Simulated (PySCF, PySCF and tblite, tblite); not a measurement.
# C₅H₉N: conformers and averaged spectra, part 3 of 4

PySCF and tblite. Atoms count from 0.

## (15) Couplings, conformer 2: B3LYP/6-31G*+pcJ-1

What the job is given:

```
{"job": {"xc": "B3LYP", "basis": {"default": "6-31G*", "H": "pcJ-1"}, "nuclei": ["H", "F", "P", "Si", "B"], "kind": "j"}, "charge": 0, "multiplicity": 1}
C     -2.195971    -0.195857     0.101474
C     -0.849925     0.433194     0.437797
C      0.298074    -0.289803    -0.262120
C      1.649743     0.349797     0.079732
C      2.727969    -0.334412    -0.585175
N      3.571711    -0.888384    -1.121878
H     -2.999943     0.332874     0.607606
H     -2.220029    -1.237562     0.413571
H     -2.379386    -0.155581    -0.969924
H     -0.694281     0.400056     1.519018
H     -0.855225     1.483241     0.135013
H      0.146835    -0.257019    -1.343620
H      0.308753    -1.339869     0.039306
H      1.825969     0.308559     1.158836
H      1.661293     1.398756    -0.231549
```

Standard output:

```text
coarse grid: 12072 points
cycle   1  E = -250.6728025975  dE =  5.316e-01  |g| = 5.390e-01  |ddm| = 3.346e+00
cycle   2  E = -250.5097225183  dE =  1.631e-01  |g| = 1.010e+00  |ddm| = 1.523e+00
cycle   3  E = -250.7393017889  dE = -2.296e-01  |g| = 2.083e-01  |ddm| = 1.045e+00
cycle   4  E = -250.7495167413  dE = -1.021e-02  |g| = 3.960e-02  |ddm| = 1.903e-01
cycle   5  E = -250.7498661950  dE = -3.495e-04  |g| = 1.133e-02  |ddm| = 5.344e-02
cycle   6  E = -250.7499001811  dE = -3.399e-05  |g| = 1.791e-03  |ddm| = 1.343e-02
cycle   7  E = -250.7499008729  dE = -6.918e-07  |g| = 5.543e-04  |ddm| = 1.704e-03
final grid: 115384 points
cycle   8  E = -250.7046880081  dE = -3.679e-05  |g| = 6.690e-03  |ddm| = 2.227e-02
cycle   9  E = -250.7046820697  dE =  5.938e-06  |g| = 8.248e-03  |ddm| = 1.255e-02
cycle  10  E = -250.7046989831  dE = -1.691e-05  |g| = 2.096e-03  |ddm| = 7.645e-03
cycle  11  E = -250.7046999286  dE = -9.455e-07  |g| = 3.425e-04  |ddm| = 1.943e-03
cycle  12  E = -250.7046999532  dE = -2.460e-08  |g| = 9.483e-05  |ddm| = 3.629e-04
cycle  13  E = -250.7046999555  dE = -2.265e-09  |g| = 2.231e-05  |ddm| = 1.024e-04
cycle  14  E = -250.7046999556  dE = -1.142e-10  |g| = 5.213e-06  |ddm| = 2.059e-05
converged SCF energy = -250.7046999556

Indirect spin-spin couplings (Hz)
  i      j    bonds     total        FC       PSO       DSO        SD
  6 H    7 H    2    -14.101   -13.539     2.232    -2.793         -
  6 H    8 H    2    -14.102   -13.540     2.231    -2.793         -
  6 H    9 H    3      3.624     3.768     0.379    -0.523         -
  6 H   10 H    3      3.648     3.791     0.377    -0.520         -
  6 H   11 H    4     -0.688    -0.228     1.053    -1.512         -
  6 H   12 H    4     -0.692    -0.232     1.054    -1.514         -
  6 H   13 H    5     -0.333    -0.127     0.612    -0.818         -
  6 H   14 H    5     -0.332    -0.127     0.611    -0.816         -
  7 H    8 H    2    -13.438   -12.908     2.168    -2.698         -
  7 H    9 H    3      3.998     4.140     0.405    -0.547         -
  7 H   10 H    3     14.321    15.269     1.960    -2.908         -
  7 H   11 H    4     -0.396    -0.247     0.357    -0.507         -
  7 H   14 H    5     -0.229     0.075     0.814    -1.117         -
  8 H    9 H    3     14.314    15.262     1.960    -2.908         -
  8 H   10 H    3      3.986     4.128     0.405    -0.547         -
  8 H   12 H    4     -0.396    -0.247     0.356    -0.506         -
  8 H   13 H    5     -0.228     0.075     0.814    -1.117         -
  9 H   10 H    2    -12.912   -12.583     1.847    -2.176         -
  9 H   11 H    3     12.857    13.768     1.889    -2.800         -
  9 H   12 H    3      3.951     4.007     0.301    -0.357         -
  9 H   13 H    4      0.207    -0.270    -0.989     1.466         -
  9 H   14 H    4     -0.361    -0.268     0.328    -0.421         -
 10 H   11 H    3      3.948     4.003     0.300    -0.355         -
 10 H   12 H    3     12.853    13.764     1.890    -2.800         -
 10 H   13 H    4     -0.362    -0.268     0.330    -0.424         -
 10 H   14 H    4      0.207    -0.273    -0.995     1.474         -
 11 H   12 H    2    -13.564   -13.299     1.730    -1.995         -
 11 H   13 H    3     13.885    14.740     1.920    -2.775         -
 11 H   14 H    3      4.163     4.186     0.313    -0.335         -
 12 H   13 H    3      4.185     4.207     0.312    -0.335         -
 12 H   14 H    3     13.883    14.738     1.920    -2.775         -
 13 H   14 H    2    -17.211   -16.899     1.916    -2.228         -
```

Run time: 22 s. Hardware: 1 thread of Intel Xeon Platinum 8259CL at 2.50GHz, shared host; peak memory 0.86 GiB.

Key values: HOMO -8.65 eV, LUMO 0.75 eV; dipole 4.05 D.

## (16) Couplings, conformer 3: B3LYP/6-31G*+pcJ-1

What the job is given:

```
{"job": {"xc": "B3LYP", "basis": {"default": "6-31G*", "H": "pcJ-1"}, "nuclei": ["H", "F", "P", "Si", "B"], "kind": "j"}, "charge": 0, "multiplicity": 1}
C     -1.889588    -0.198214     0.033072
C     -0.852243     0.918508    -0.001529
C      0.494769     0.473476    -0.570171
C      1.192791    -0.563714     0.319511
C      2.503742    -0.869874    -0.190237
N      3.542017    -1.101708    -0.608807
H     -1.606985    -0.981008     0.732914
H     -2.005949    -0.641479    -0.953745
H     -2.853497     0.196267     0.345685
H     -0.708687     1.313869     1.007052
H     -1.230769     1.732923    -0.623172
H      1.145820     1.345500    -0.669644
H      0.349483     0.052099    -1.567581
H      0.616296    -1.491395     0.356800
H      1.298386    -0.177260     1.337744
```

Standard output:

```text
coarse grid: 12072 points
cycle   1  E = -250.6719208322  dE =  5.326e-01  |g| = 5.381e-01  |ddm| = 3.338e+00
cycle   2  E = -250.5118998648  dE =  1.600e-01  |g| = 1.003e+00  |ddm| = 1.507e+00
cycle   3  E = -250.7381616221  dE = -2.263e-01  |g| = 2.089e-01  |ddm| = 1.030e+00
cycle   4  E = -250.7483600548  dE = -1.020e-02  |g| = 4.112e-02  |ddm| = 1.899e-01
cycle   5  E = -250.7487399875  dE = -3.799e-04  |g| = 1.112e-02  |ddm| = 5.451e-02
cycle   6  E = -250.7487727542  dE = -3.277e-05  |g| = 1.622e-03  |ddm| = 1.357e-02
cycle   7  E = -250.7487733221  dE = -5.680e-07  |g| = 5.531e-04  |ddm| = 1.768e-03
final grid: 115384 points
cycle   8  E = -250.7032863304  dE = -4.032e-05  |g| = 6.814e-03  |ddm| = 2.419e-02
cycle   9  E = -250.7032798228  dE =  6.508e-06  |g| = 8.495e-03  |ddm| = 1.268e-02
cycle  10  E = -250.7032976865  dE = -1.786e-05  |g| = 2.113e-03  |ddm| = 7.783e-03
cycle  11  E = -250.7032986401  dE = -9.536e-07  |g| = 4.323e-04  |ddm| = 2.034e-03
cycle  12  E = -250.7032986801  dE = -4.000e-08  |g| = 8.371e-05  |ddm| = 4.150e-04
cycle  13  E = -250.7032986819  dE = -1.764e-09  |g| = 2.221e-05  |ddm| = 1.003e-04
cycle  14  E = -250.7032986820  dE = -1.132e-10  |g| = 6.115e-06  |ddm| = 2.120e-05
converged SCF energy = -250.7032986820

Indirect spin-spin couplings (Hz)
  i      j    bonds     total        FC       PSO       DSO        SD
  6 H    7 H    2    -12.946   -12.445     2.100    -2.601         -
  6 H    8 H    2    -14.590   -14.088     2.156    -2.657         -
  6 H    9 H    3      4.975     5.061     0.289    -0.375         -
  6 H   10 H    3     15.086    16.025     1.942    -2.881         -
  6 H   11 H    4     -1.093    -0.575     1.157    -1.675         -
  6 H   12 H    4     -0.462    -0.256     0.441    -0.647         -
  6 H   13 H    5      0.499    -0.290    -1.821     2.610         -
  6 H   14 H    5      0.214     0.006    -0.400     0.609         -
  7 H    8 H    2    -14.468   -13.921     2.184    -2.731         -
  7 H    9 H    3     14.138    15.074     1.950    -2.885         -
  7 H   10 H    3      3.013     3.201     0.493    -0.681         -
  7 H   11 H    4     -0.643    -0.202     1.022    -1.462         -
  7 H   12 H    4      0.157    -0.301    -1.013     1.471         -
  7 H   13 H    5      0.240     0.040    -0.432     0.631         -
  7 H   14 H    5     -0.276     0.035     0.803    -1.114         -
  8 H    9 H    3      2.534     2.713     0.450    -0.629         -
  8 H   10 H    3      5.157     5.251     0.289    -0.384         -
  8 H   11 H    4      0.762     1.223     1.213    -1.674         -
  8 H   12 H    4     -0.690    -0.252     1.013    -1.451         -
  8 H   13 H    5     -0.381    -0.134     0.655    -0.902         -
  8 H   14 H    5     -0.219     0.028     0.638    -0.885         -
  9 H   10 H    2    -14.281   -13.921     1.883    -2.243         -
  9 H   11 H    3      2.683     2.764     0.333    -0.414         -
  9 H   12 H    3     12.584    13.491     1.888    -2.794         -
  9 H   13 H    4     -0.446    -0.290     0.399    -0.555         -
  9 H   14 H    4      0.219    -0.294    -1.063     1.577         -
 10 H   11 H    3      5.048     5.028     0.097    -0.078         -
 10 H   12 H    3      2.704     2.787     0.338    -0.422         -
 10 H   13 H    4     -1.224    -0.733     1.145    -1.636         -
 10 H   14 H    4     -0.566    -0.155     1.007    -1.419         -
 11 H   12 H    2    -14.126   -13.833     1.772    -2.065         -
 11 H   13 H    3     14.557    15.407     1.908    -2.759         -
 11 H   14 H    3      3.275     3.340     0.389    -0.455         -
 12 H   13 H    3      5.097     5.065     0.192    -0.160         -
 12 H   14 H    3     13.645    14.491     1.913    -2.759         -
 13 H   14 H    2    -16.936   -16.643     1.856    -2.150         -
```

Run time: 24 s. Hardware: 1 thread of Intel Xeon Platinum 8259CL at 2.50GHz, shared host; peak memory 0.86 GiB.

This run: HOMO -8.63 eV, LUMO 0.76 eV; dipole 4.08 D.

## (17) Couplings, conformer 4: B3LYP/6-31G*+pcJ-1

What the job is given:

```
{"job": {"xc": "B3LYP", "basis": {"default": "6-31G*", "H": "pcJ-1"}, "nuclei": ["H", "F", "P", "Si", "B"], "kind": "j"}, "charge": 0, "multiplicity": 1}
C     -1.653851     0.364380    -0.574941
C     -0.808526     0.252810     0.689183
C      0.290227    -0.805636     0.586442
C      1.368848    -0.457686    -0.448945
C      2.021164     0.785891    -0.129906
N      2.534890     1.773155     0.131695
H     -2.055329    -0.608113    -0.854491
H     -1.072031     0.752811    -1.407558
H     -2.487242     1.042455    -0.408306
H     -1.458063    -0.010830     1.527125
H     -0.355875     1.221501     0.912696
H     -0.153004    -1.766249     0.313405
H      0.765156    -0.920114     1.563701
H      0.930253    -0.372305    -1.446240
H      2.128967    -1.244080    -0.475774
```

Standard output:

```text
coarse grid: 12072 points
cycle   1  E = -250.6726522138  dE =  5.330e-01  |g| = 5.365e-01  |ddm| = 3.313e+00
cycle   2  E = -250.5174451899  dE =  1.552e-01  |g| = 9.892e-01  |ddm| = 1.454e+00
cycle   3  E = -250.7383230404  dE = -2.209e-01  |g| = 2.129e-01  |ddm| = 9.858e-01
cycle   4  E = -250.7488757601  dE = -1.055e-02  |g| = 4.085e-02  |ddm| = 1.948e-01
cycle   5  E = -250.7492500712  dE = -3.743e-04  |g| = 9.939e-03  |ddm| = 4.922e-02
cycle   6  E = -250.7492756387  dE = -2.557e-05  |g| = 1.853e-03  |ddm| = 1.194e-02
cycle   7  E = -250.7492764374  dE = -7.987e-07  |g| = 4.745e-04  |ddm| = 2.103e-03
final grid: 115384 points
cycle   8  E = -250.7033832680  dE = -4.010e-05  |g| = 6.727e-03  |ddm| = 2.629e-02
cycle   9  E = -250.7033773913  dE =  5.877e-06  |g| = 8.264e-03  |ddm| = 1.292e-02
cycle  10  E = -250.7033945356  dE = -1.714e-05  |g| = 1.851e-03  |ddm| = 7.707e-03
cycle  11  E = -250.7033952579  dE = -7.223e-07  |g| = 4.317e-04  |ddm| = 1.767e-03
cycle  12  E = -250.7033952975  dE = -3.950e-08  |g| = 8.211e-05  |ddm| = 3.813e-04
cycle  13  E = -250.7033952991  dE = -1.689e-09  |g| = 2.217e-05  |ddm| = 9.662e-05
cycle  14  E = -250.7033952993  dE = -1.124e-10  |g| = 5.571e-06  |ddm| = 2.191e-05
converged SCF energy = -250.7033952993

Indirect spin-spin couplings (Hz)
  i      j    bonds     total        FC       PSO       DSO        SD
  6 H    7 H    2    -12.675   -12.187     2.081    -2.569         -
  6 H    8 H    2    -14.353   -13.820     2.174    -2.708         -
  6 H    9 H    3      2.841     3.033     0.495    -0.687         -
  6 H   10 H    3     14.140    15.043     1.906    -2.809         -
  6 H   11 H    4      0.156    -0.300    -1.022     1.478         -
  6 H   12 H    4     -0.606    -0.167     1.015    -1.454         -
  6 H   13 H    5      0.235     0.042    -0.424     0.617         -
  6 H   14 H    5     -0.157     0.067     0.597    -0.821         -
  7 H    8 H    2    -14.786   -14.305     2.119    -2.599         -
  7 H    9 H    3     15.003    15.925     1.916    -2.838         -
  7 H   10 H    3      5.195     5.228     0.182    -0.215         -
  7 H   11 H    4     -0.465    -0.257     0.438    -0.646         -
  7 H   12 H    4     -1.101    -0.579     1.166    -1.688         -
  7 H   13 H    5      0.534    -0.283    -1.913     2.729         -
  7 H   14 H    5     -0.281    -0.041     0.669    -0.909         -
  8 H    9 H    3      5.323     5.403     0.255    -0.335         -
  8 H   10 H    3      2.466     2.620     0.403    -0.557         -
  8 H   11 H    4     -0.659    -0.215     1.016    -1.460         -
  8 H   12 H    4      0.698     1.160     1.214    -1.676         -
  8 H   13 H    5     -0.367    -0.117     0.639    -0.889         -
  8 H   14 H    5     -0.549    -0.124     1.051    -1.476         -
  9 H   10 H    2    -14.521   -14.200     1.809    -2.130         -
  9 H   11 H    3      2.547     2.652     0.372    -0.477         -
  9 H   12 H    3      5.070     5.034     0.066    -0.030         -
  9 H   13 H    4     -1.157    -0.657     1.152    -1.651         -
  9 H   14 H    4      0.446     0.893     1.228    -1.675         -
 10 H   11 H    3     12.736    13.629     1.866    -2.760         -
 10 H   12 H    3      2.532     2.587     0.287    -0.342         -
 10 H   13 H    4     -0.445    -0.296     0.311    -0.461         -
 10 H   14 H    4     -0.943    -0.457     1.121    -1.607         -
 11 H   12 H    2    -13.974   -13.635     1.830    -2.169         -
 11 H   13 H    3      4.416     4.422     0.258    -0.264         -
 11 H   14 H    3      3.986     3.997     0.255    -0.266         -
 12 H   13 H    3     14.534    15.385     1.908    -2.759         -
 12 H   14 H    3      4.075     4.089     0.273    -0.287         -
 13 H   14 H    2    -17.836   -17.531     1.916    -2.221         -
```

Run time: 24 s. Hardware: 1 thread of Intel Xeon Platinum 8259CL at 2.50GHz, shared host; peak memory 0.86 GiB.

Key values: HOMO -8.73 eV, LUMO 0.63 eV; dipole 3.75 D.

## (18) Couplings, conformer 5: B3LYP/6-31G*+pcJ-1

What the job is given:

```
{"job": {"xc": "B3LYP", "basis": {"default": "6-31G*", "H": "pcJ-1"}, "nuclei": ["H", "F", "P", "Si", "B"], "kind": "j"}, "charge": 0, "multiplicity": 1}
C      1.307315     0.931443    -0.608832
C      1.104887    -0.310382     0.250155
C     -0.179115    -1.072397    -0.076599
C     -1.457396    -0.295114     0.273987
C     -1.795038     0.695213    -0.715710
N     -2.088829     1.463419    -1.510200
H      1.288130     0.672280    -1.665116
H      2.267944     1.389917    -0.385026
H      0.528558     1.667702    -0.427367
H      1.097841    -0.026407     1.305955
H      1.948834    -0.987984     0.099500
H     -0.185423    -2.004785     0.493050
H     -0.192235    -1.329396    -1.138302
H     -1.345595     0.199985     1.243072
H     -2.304292    -0.985503     0.338309
```

Standard output:

```text
coarse grid: 12072 points
cycle   1  E = -250.6701619188  dE =  5.377e-01  |g| = 5.392e-01  |ddm| = 3.314e+00
cycle   2  E = -250.5119431361  dE =  1.582e-01  |g| = 9.970e-01  |ddm| = 1.459e+00
cycle   3  E = -250.7365121385  dE = -2.246e-01  |g| = 2.141e-01  |ddm| = 9.889e-01
cycle   4  E = -250.7471597750  dE = -1.065e-02  |g| = 4.166e-02  |ddm| = 1.943e-01
cycle   5  E = -250.7475520775  dE = -3.923e-04  |g| = 9.390e-03  |ddm| = 4.845e-02
cycle   6  E = -250.7475744577  dE = -2.238e-05  |g| = 2.060e-03  |ddm| = 1.101e-02
cycle   7  E = -250.7475754598  dE = -1.002e-06  |g| = 4.732e-04  |ddm| = 2.283e-03
final grid: 115384 points
cycle   8  E = -250.7012248490  dE = -3.996e-05  |g| = 6.176e-03  |ddm| = 2.464e-02
cycle   9  E = -250.7012207503  dE =  4.099e-06  |g| = 7.353e-03  |ddm| = 1.194e-02
cycle  10  E = -250.7012346375  dE = -1.389e-05  |g| = 1.226e-03  |ddm| = 6.777e-03
cycle  11  E = -250.7012349233  dE = -2.858e-07  |g| = 5.024e-04  |ddm| = 1.359e-03
cycle  12  E = -250.7012349762  dE = -5.291e-08  |g| = 8.440e-05  |ddm| = 3.980e-04
cycle  13  E = -250.7012349780  dE = -1.758e-09  |g| = 2.321e-05  |ddm| = 9.589e-05
cycle  14  E = -250.7012349781  dE = -1.274e-10  |g| = 5.260e-06  |ddm| = 2.311e-05
converged SCF energy = -250.7012349781

Indirect spin-spin couplings (Hz)
  i      j    bonds     total        FC       PSO       DSO        SD
  6 H    7 H    2    -14.196   -13.682     2.136    -2.649         -
  6 H    8 H    2    -13.943   -13.537     1.919    -2.324         -
  6 H    9 H    3     14.333    15.251     1.913    -2.831         -
  6 H   10 H    3      3.296     3.455     0.428    -0.586         -
  6 H   11 H    4     -0.727    -0.283     1.012    -1.456         -
  6 H   12 H    4      0.181    -0.290    -1.046     1.518         -
  6 H   13 H    5     -0.309     0.023     0.754    -1.086         -
  6 H   14 H    5     -0.226     0.129     0.831    -1.185         -
  7 H    8 H    2    -14.465   -14.004     2.064    -2.525         -
  7 H    9 H    3      2.818     2.967     0.392    -0.542         -
  7 H   10 H    3      4.987     5.087     0.300    -0.400         -
  7 H   11 H    4      1.004     1.472     1.220    -1.688         -
  7 H   12 H    4     -0.676    -0.236     1.015    -1.454         -
  7 H   13 H    5     -0.235     0.003     0.556    -0.795         -
  7 H   14 H    5     -0.797    -0.351     1.075    -1.521         -
  8 H    9 H    3      4.767     4.829     0.237    -0.299         -
  8 H   10 H    3     15.708    16.614     1.889    -2.795         -
  8 H   11 H    4     -1.102    -0.581     1.150    -1.671         -
  8 H   12 H    4     -0.429    -0.254     0.361    -0.536         -
  8 H   13 H    5      0.313     0.013    -0.727     1.027         -
  8 H   14 H    5     -0.421    -0.046     0.841    -1.215         -
  9 H   10 H    2    -14.154   -13.813     1.857    -2.198         -
  9 H   11 H    3      2.782     2.870     0.348    -0.436         -
  9 H   12 H    3     12.425    13.322     1.876    -2.773         -
  9 H   13 H    4      0.189    -0.383    -1.211     1.783         -
  9 H   14 H    4     -0.681    -0.336     0.876    -1.220         -
 10 H   11 H    3      4.946     4.929     0.092    -0.075         -
 10 H   12 H    3      2.557     2.636     0.334    -0.414         -
 10 H   13 H    4     -0.404     0.017     1.017    -1.438         -
 10 H   14 H    4      0.271     0.701     1.182    -1.612         -
 11 H   12 H    2    -14.390   -14.058     1.816    -2.148         -
 11 H   13 H    3      1.213     1.410     0.639    -0.836         -
 11 H   14 H    3      8.436     8.295    -0.052     0.193         -
 12 H   13 H    3     12.755    13.584     1.884    -2.713         -
 12 H   14 H    3      1.018     1.211     0.589    -0.782         -
 13 H   14 H    2    -18.056   -17.737     1.917    -2.236         -
```

Wall time 27 s (1 thread of Intel Xeon Platinum 8259CL at 2.50GHz, shared host); peak memory 0.86 GiB.

In short: HOMO -8.48 eV, LUMO 0.61 eV; dipole 3.79 D.

(Part 3 of 4 ends here.)
